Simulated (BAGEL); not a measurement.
**HNO2 (nitrous acid): HF/3-21G (density fitting with qzvpp-jkfit)**

Aim: the vertical singlet–triplet gap of HNO2 (nitrous acid) at HF/3-21G (density fitting with qzvpp-jkfit), from 2 runs. 

The calculation is run with BAGEL 1.2.2.

## Step 1: The system as given

HNO2 has 4 atoms, charge 0, and is taken as a singlet. SMILES: `O=NO`. The coordinates come from a GFN2-xTB relaxation.

Bond lengths: O1–N2 1.181 Å, N2–O3 1.392 Å, O3–H4 0.968 Å. Angles: O1–N2–O3 113.7°, N2–O3–H4 106.9°.

## Step 2: A single-point energy at HF/3-21G (density fitting with qzvpp-jkfit)

input.json

```json
{ "bagel": [

{
  "title": "molecule",
  "basis": "3-21g",
  "df_basis": "qzvpp-jkfit",
  "angstrom": "true",
  "geometry": [
    { "atom": "O", "xyz": [    0.424700,    0.045690,    1.471310 ] },
    { "atom": "N", "xyz": [    0.319310,   -0.411420,    0.387280 ] },
    { "atom": "O", "xyz": [   -0.357270,    0.415910,   -0.505360 ] },
    { "atom": "H", "xyz": [   -0.386730,   -0.050180,   -1.353230 ] }
  ]
},
{
  "title": "hf"
},
{
  "title": "print",
  "file": "orbitals.molden",
  "orbitals": "true"
}

]}
```

On the command line:

```bash
BAGEL_NUM_THREADS=1 BAGEL input.json > input.out
```

Log:

```text
* using 1 threads per process

  ===============================================================
  ===============================================================

  *** Geometry ***

  { "atom" : "O", "xyz" : [      0.802567,      0.086342,      2.780373 ] },
  { "atom" : "N", "xyz" : [      0.603408,     -0.777471,      0.731853 ] },
  { "atom" : "O", "xyz" : [     -0.675142,      0.785956,     -0.954992 ] },
  { "atom" : "H", "xyz" : [     -0.730814,     -0.094826,     -2.557234 ] },

  Number of auxiliary basis functions:      249

  Since a DF basis is specified, we compute 2- and 3-index integrals:
    o Being stored without compression. Storage requirement is 0.002 GB

  Number of basis functions:       29
  Number of electrons      :       24

    * METHOD: MOLECULE                             0.07

  *** RHF ***

  === Nuclear Repulsion ===
    69.8154170650

      * DIIS with orbital gradients will be used.

  === RHF iteration (3-21g) ===
      0       -203.35142771          0.04269164           0.01
      1       -203.40216950          0.03463948           0.01
      2       -203.46079491          0.00340720           0.01
      3       -203.46264548          0.00217677           0.01
      4       -203.46338307          0.00076359           0.01
      5       -203.46360706          0.00028954           0.01
      6       -203.46362770          0.00010669           0.01
      7       -203.46363027          0.00003584           0.01
      8       -203.46363047          0.00001044           0.01
      9       -203.46363048          0.00000650           0.01
     10       -203.46363049          0.00000217           0.01
     11       -203.46363049          0.00000088           0.01
     12       -203.46363049          0.00000055           0.01
     13       -203.46363049          0.00000020           0.01
     14       -203.46363049          0.00000011           0.01
     15       -203.46363049          0.00000003           0.01
     16       -203.46363049          0.00000001           0.01
     17       -203.46363049          0.00000000           0.01
    * SCF iteration converged.

    * Permanent dipole moment:
           (    0.077711,     0.448701,     0.978753) a.u.

    * METHOD: HF                                   0.16

    * METHOD: PRINT                                0.00

  ===============================================================
```

Wall time 0.4 s (1 thread of Arm Neoverse N1, shared host); peak memory 0.082 GiB.

## Step 3: The triplet, same level

job.json

```json
{ "bagel": [

{
  "title": "molecule",
  "basis": "3-21g",
  "df_basis": "qzvpp-jkfit",
  "angstrom": "true",
  "geometry": [
    { "atom": "O", "xyz": [    0.424700,    0.045690,    1.471310 ] },
    { "atom": "N", "xyz": [    0.319310,   -0.411420,    0.387280 ] },
    { "atom": "O", "xyz": [   -0.357270,    0.415910,   -0.505360 ] },
    { "atom": "H", "xyz": [   -0.386730,   -0.050180,   -1.353230 ] }
  ]
},
{ "title": "uhf", "nopen": 2 },
{ "title": "print", "file": "orbitals.molden", "orbitals": "true" }

]}
```

On the command line:

```bash
BAGEL_NUM_THREADS=1 BAGEL job.json > job.out
```

Log:

```text
* using 1 threads per process

  ===============================================================
  ===============================================================

  *** Geometry ***

  { "atom" : "O", "xyz" : [      0.802567,      0.086342,      2.780373 ] },
  { "atom" : "N", "xyz" : [      0.603408,     -0.777471,      0.731853 ] },
  { "atom" : "O", "xyz" : [     -0.675142,      0.785956,     -0.954992 ] },
  { "atom" : "H", "xyz" : [     -0.730814,     -0.094826,     -2.557234 ] },

  Number of auxiliary basis functions:      249

  Since a DF basis is specified, we compute 2- and 3-index integrals:
    o Being stored without compression. Storage requirement is 0.002 GB

  Number of basis functions:       29
  Number of electrons      :       24

    * METHOD: MOLECULE                             0.06

  *** Open-shell HF ***

  === Nuclear Repulsion ===
    69.8154170650

      * DIIS with orbital gradients will be used.

  === UHF iteration (3-21g) ===
      0       -203.32799477          0.06265601           0.01
      1       -203.38292889          0.04609540           0.01
      2       -203.40068739          0.03364812           0.01
      3       -203.41841902          0.00346659           0.01
      4       -203.41992024          0.00258433           0.01
      5       -203.42132514          0.00213941           0.01
      6       -203.42307673          0.00122848           0.01
      7       -203.42377538          0.00060393           0.01
      8       -203.42387188          0.00029283           0.01
      9       -203.42389803          0.00018703           0.01
     10       -203.42389986          0.00007065           0.01
     11       -203.42390081          0.00002821           0.01
     12       -203.42390097          0.00001385           0.01
     13       -203.42390101          0.00000477           0.01
     14       -203.42390102          0.00000239           0.01
     15       -203.42390102          0.00000176           0.01
     16       -203.42390103          0.00000074           0.01
     17       -203.42390103          0.00000033           0.01
     18       -203.42390103          0.00000019           0.01
     19       -203.42390103          0.00000010           0.01
     20       -203.42390103          0.00000005           0.01
     21       -203.42390103          0.00000003           0.01
     22       -203.42390103          0.00000002           0.01
     23       -203.42390103          0.00000001           0.01
     24       -203.42390103          0.00000001           0.01
    * SCF iteration converged.

    * S^2 (UHF) is 2.0329

    * Permanent dipole moment:
           (    0.115936,     0.332344,     0.916911) a.u.

    * METHOD: UHF                                  0.31

    * METHOD: PRINT                                0.00

  ===============================================================
```

Wall time 0.52 s (1 thread of Arm Neoverse N1, shared host); peak memory 0.082 GiB.

## Step 4: Summary of results

At HF/3-21G (density fitting with qzvpp-jkfit):

```
                                        quantity          value
                           singlet: total energy  -203.46363 Eh
                          singlet: dipole moment         2.74 D
                            singlet: HOMO energy      -11.99 eV
                            singlet: LUMO energy        2.87 eV
                          singlet: HOMO–LUMO gap       14.85 eV
                           triplet: total energy  -203.42390 Eh
                          triplet: dipole moment         2.50 D
                                   triplet: ⟨S²⟩          2.033
vertical energy of the triplet above the singlet       1.081 eV
```

In words: At this shape the triplet lies 1.08 eV (104 kJ/mol) above the singlet.
